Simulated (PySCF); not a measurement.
Species: oxalyl fluoride, C2F2O2.
Bonds: O1–C2 (double), C2–F3, C2–C4, C4–O5 (double), C4–F6.

Method: PBE0-D3(BJ)/def2-SVP geometry optimisation, gas phase (PySCF 2.14.0); density fitting, grid level 1; the optimiser is geomeTRIC in internal coordinates, started from a GFN2-xTB structure with every atom displaced at random (about 0.01 Å).

Step 0: E = -11580.7768 eV
```
atom  x, y, z in Å  |  force x, y, z in eV/Å
O1     -1.3960   -0.8392   -0.6552    0.353   0.320   0.221
C2     -0.7656   -0.0126   -0.0978   -0.067   0.572   0.342
F3     -1.3196    1.0693    0.4869    0.663  -0.915  -0.479
C4      0.7952    0.0061    0.0843   -2.350  -1.666  -1.250
O5      1.4098    0.8052    0.6422    1.339   1.799   1.233
F6      1.3000   -1.0582   -0.5044    0.063  -0.110  -0.067
```

Step 1: E = -11580.7448 eV
```
atom  x, y, z in Å  |  force x, y, z in eV/Å
O1     -1.4667   -0.8103   -0.6381   -0.497  -0.744  -0.473
C2     -0.7676   -0.0405   -0.1081    1.116   0.568   0.395
F3     -1.1663    1.0604    0.4865   -0.781   0.176   0.046
C4      0.7627   -0.0377    0.0597   -0.279   0.663   0.366
O5      1.2794    0.8431    0.6570    0.553  -0.561  -0.281
F6      1.3823   -1.0445   -0.5010   -0.111  -0.100  -0.053
```

Step 2: E = -11580.8237 eV
```
atom  x, y, z in Å  |  force x, y, z in eV/Å
O1     -1.4481   -0.8212   -0.6434    0.134  -0.470  -0.247
C2     -0.7653   -0.0339   -0.1046    0.319   0.567   0.322
F3     -1.2344    1.0522    0.4741   -0.203   0.134   0.089
C4      0.7657   -0.0132    0.0749    0.082   0.249   0.147
O5      1.3633    0.8243    0.6551   -0.231  -0.158  -0.114
F6      1.3425   -1.0376   -0.5002   -0.102  -0.321  -0.197
```

Problem. Estimate the geometry and energy of step 3. (The exact step hangs on the optimiser's Hessian estimate; all steps are aligned on step 2, rigid shifts and turns removed.)

Solution. E = -11580.8452 eV, largest force 0.472 eV/Å
```
atom  x, y, z in Å  |  force x, y, z in eV/Å
O1     -1.3702   -0.8515   -0.6546   -0.120   0.367   0.180
C2     -0.7611   -0.0092   -0.0974    0.201   0.077   0.119
F3     -1.2685    1.0645    0.4860   -0.196  -0.358  -0.237
C4      0.7579    0.0035    0.0787    0.044  -0.038  -0.010
O5      1.3899    0.8161    0.6512   -0.046   0.037   0.005
F6      1.2759   -1.0528   -0.5078    0.117  -0.083  -0.058
```

The energy changes by -0.0216 eV. The first-order estimate −F·Δx gives -0.0675 eV and the mean of the old and new forces, exact on a quadratic surface, -0.0197 eV. The step makes an angle of 60° with the force vector and moves no atom by more than 0.084 Å.

What follows is the cost of the whole optimisation. On an Arm Neoverse V1 with one thread (shared host), this took 14 s wall and 0.35 GiB of memory at its peak.
